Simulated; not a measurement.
A first try at harmonic frequencies at the relaxed geometry of C3H4N2S, SMILES C#CNC(=N)S, using the program through its Python package.

`freq.py`
```python
# -*- coding: utf-8 -*-
"""Vibrations and zero-point energy of C3H4N2S."""

import dft as az
import numpy as np

XC = "pbe"

GEOMETRY = """
C    -0.53790   -2.48400    0.66080
C    -0.30210   -1.48150   -0.01020
N     0.01750   -0.31820   -0.82900
C     0.33040    0.89890   -0.22500
N     0.54670    1.14500    0.98480
S     0.11280    2.27470   -1.29500
H    -0.81500   -3.28990    1.23780
H    -0.28670   -0.24000   -1.76180
H     0.61810    0.28550    1.55720
H     0.39930    3.15840   -0.31680
"""


def main():
    mol = az.Crystal.molecule()
    for line in GEOMETRY.strip().splitlines():
        symbol, *xyz = line.split()
        mol = mol.atom(symbol, [float(v) for v in xyz])

    calculation = mol.calculation().functional(XC)
    symbols = [site.symbol for site in mol.cartesian_sites]
    start = np.array([site.position_ang for site in mol.cartesian_sites], dtype=float)
    def progress(event):
        if event["event"] == "relax_step":
            row = event["data"]
            print(f"step {row['step']:3d}  E = {row['lagrangian_ev']:.6f} eV  largest force component {row['allowed_force_max_ev_ang']:.4f} eV/A")


    r = calculation.relax(force_tolerance=0.003, max_steps=30).session().plan().execute(on_event=progress).report
    end = np.array(r["positions_ang"])

    print("final positions (A) and the move of each atom")
    for symbol, xyz, old in zip(symbols, end, start):
        print(f"{symbol:2s} {xyz[0]:10.5f} {xyz[1]:10.5f} {xyz[2]:10.5f}   {np.linalg.norm(xyz - old):7.4f}")

    # same settings at the minimum
    minimum = az.Crystal.molecule()
    for symbol, place in zip(symbols, end):
        minimum = minimum.atom(symbol, place.tolist())
    vibrating = (
        minimum.calculation()
        .functional(XC)
        .phonons(temperatures=(100, 500, 100))
    )
    vib = vibrating.run(threads=1, pin="off").report["vibrations"]
    sums = vib["harmonic_sums"]
    modes = [m["omega_inv_cm"] for m in sums["modes_at_gamma"] if m["rigid_motion"] == "no"]
    for number, w in enumerate(modes, start=1):
        print(f"mode {number:2d} {w:9.1f} 1/cm {w / 8065.544 * 1000:8.2f} meV")
    print("imaginary modes:", sum(w < 0 for w in modes), " zero-point energy:", round(sums["zero_point_energy_ev"], 4), "eV")
    print("T (K)   F_vib (eV)   S_vib (meV/K)   C_vib (meV/K)")
    for row in zip(sums["temperatures_k"], sums["vibrational_free_energy_ev"], vib["entropy_ev_per_k"], vib["heat_capacity_ev_per_k"]):
        print(f"{row[0]:6.1f} {row[1]:11.4f} {1000 * row[2]:13.4f} {1000 * row[3]:15.4f}")


if __name__ == "__main__":
    main()
```

```console
$ python freq.py
Traceback (most recent call last):
  File "freq.py", line 66, in <module>
    main()
    ~~~~^^
  File "freq.py", line 38, in main
    r = calculation.relax(force_tolerance=0.003, max_steps=30).session().plan().execute(on_event=progress).report
        ~~~~~~~~~~~~~~~~~~~~~~~~~~~~~~~~~~~~~~~~~~~~~~~~~~~~~~~~~~~~~~^^
  ...
dft.RefusalError: crystal.periodic: [false, false, false] — plane waves serve no molecule in free space; run it in a periodic box (the manual's SCF settings, § Molecules in a box). Leave crystal.periodic out and type crystal.lattice, kpoints, scf.occupations.method, an open shell's moments and, for an ion, output.charged_corrections. Or set basis.gaussian
```
(Library frames cut from the traceback.)

Find the fault and give the corrected script.

The fault: no basis is stated. The correction:

```diff
--- before
+++ after
@@ -6,2 +6,3 @@
 
+BASIS_SET = "def2-SVP"
 XC = "pbe"
@@ -28,3 +29,3 @@
 
-    calculation = mol.calculation().functional(XC)
+    calculation = mol.calculation().basis(gaussian=BASIS_SET).functional(XC)
     symbols = [site.symbol for site in mol.cartesian_sites]
@@ -37,3 +38,3 @@
 
-    r = calculation.relax(force_tolerance=0.003, max_steps=30).session().plan().execute(on_event=progress).report
+    r = calculation.relax(force_tolerance=0.003, max_steps=100).session().plan().execute(on_event=progress).report
     end = np.array(r["positions_ang"])
@@ -50,2 +51,3 @@
         minimum.calculation()
+        .basis(gaussian=BASIS_SET)
         .functional(XC)
```

The mended script runs so:

```console
$ python freq.py
step   1  E = -16968.507735 eV  largest force component 3.6031 eV/A
step   2  E = -16968.915759 eV  largest force component 1.4139 eV/A
step   3  E = -16968.999457 eV  largest force component 0.4965 eV/A
step   4  E = -16969.017384 eV  largest force component 0.3470 eV/A
step   5  E = -16969.024326 eV  largest force component 0.1633 eV/A
step   6  E = -16969.026228 eV  largest force component 0.0587 eV/A
step   7  E = -16969.027541 eV  largest force component 0.0499 eV/A
step   8  E = -16969.027731 eV  largest force component 0.0480 eV/A
step   9  E = -16969.028053 eV  largest force component 0.0396 eV/A
step  10  E = -16969.028436 eV  largest force component 0.0146 eV/A
step  11  E = -16969.028442 eV  largest force component 0.0029 eV/A
final positions (A) and the move of each atom
C    -0.44839   -2.45123    0.60933    0.1083
C    -0.33893   -1.42331   -0.04890    0.0790
N    -0.20849   -0.27789   -0.74142    0.2457
C     0.20196    0.93479   -0.14480    0.1556
N     0.50043    1.13954    1.07762    0.1039
S     0.26448    2.24655   -1.36750    0.1705
H    -0.54917   -3.36448    1.17663    0.2828
H    -0.41556   -0.28569   -1.74423    0.1378
H     0.40688    0.27139    1.63169    0.2244
H     0.66989    3.15923   -0.44561    0.2997
mode  1      79.7 1/cm     9.88 meV
mode  2     136.8 1/cm    16.96 meV
mode  3     176.9 1/cm    21.93 meV
mode  4     297.7 1/cm    36.90 meV
mode  5     363.8 1/cm    45.10 meV
mode  6     403.7 1/cm    50.05 meV
mode  7     431.6 1/cm    53.52 meV
mode  8     486.3 1/cm    60.29 meV
mode  9     493.4 1/cm    61.17 meV
mode 10     585.0 1/cm    72.53 meV
mode 11     708.8 1/cm    87.88 meV
mode 12     779.4 1/cm    96.64 meV
mode 13     803.8 1/cm    99.66 meV
mode 14     833.9 1/cm   103.39 meV
mode 15     992.7 1/cm   123.08 meV
mode 16    1138.3 1/cm   141.13 meV
mode 17    1202.9 1/cm   149.15 meV
mode 18    1424.4 1/cm   176.60 meV
mode 19    1685.8 1/cm   209.01 meV
mode 20    2189.9 1/cm   271.51 meV
mode 21    2647.4 1/cm   328.24 meV
mode 22    3383.6 1/cm   419.52 meV
mode 23    3417.5 1/cm   423.71 meV
mode 24    3489.1 1/cm   432.60 meV
imaginary modes: 0  zero-point energy: 1.7452 eV
T (K)   F_vib (eV)   S_vib (meV/K)   C_vib (meV/K)
 100.0      1.7397        0.1589          0.2521
 200.0      1.7104        0.4327          0.5715
 300.0      1.6529        0.7167          0.8354
 400.0      1.5676        0.9855          1.0331
 500.0      1.4565        1.2327          1.1815
```

What to keep in mind:
- Total energies depend on the basis set; only differences at equal settings carry meaning.
- The frequencies are harmonic and unscaled, in a modest basis.
- The result belongs to the one conformer reached from this start, and soft torsions count as harmonic oscillators.
- Timing: 120 s on 1 thread of AMD EPYC 9B14 (Zen 4), on a shared host, peak memory 0.23 GiB.
